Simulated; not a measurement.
in.yaml

```yaml
crystal:
  periodic: [false, false, false]
  atoms:
    - {symbol: B, position_ang: [0.000000, 0.000000, 0.000000]}
    - {symbol: S, position_ang: [0.000000, 0.000000, 3.154000]}
basis:
  gaussian: {orbitals: def2-SVP}
total_charge: 1
correlation: {active_space: {window: {electrons: 4, orbitals: 4}}}
magnetization: {spin_polarized: true, initial_magnetization: 2}
```

```sh
$ dft run in.yaml --threads 1 --pin off --events-out ev --progress --plain --max-ram 2393MiB
```

Task: One thing in this input was set wrong on purpose, beside settings that are merely unusual. What is the gravest fault, and what does the program do?

Result: Active space on unrestricted orbitals. How the run ends: refused.
```
Error: invalid value for `correlation.active_space`: it starts from restricted Hartree–Fock orbitals; set hamiltonian.xc: hf without magnetization.spin_polarized
```

Cost: the run behind this (2 atoms in its input) lasted 0.03 s of wall time on one thread of Intel Xeon Platinum 8259CL. The host was shared, so the time is rough. The program was a development build.
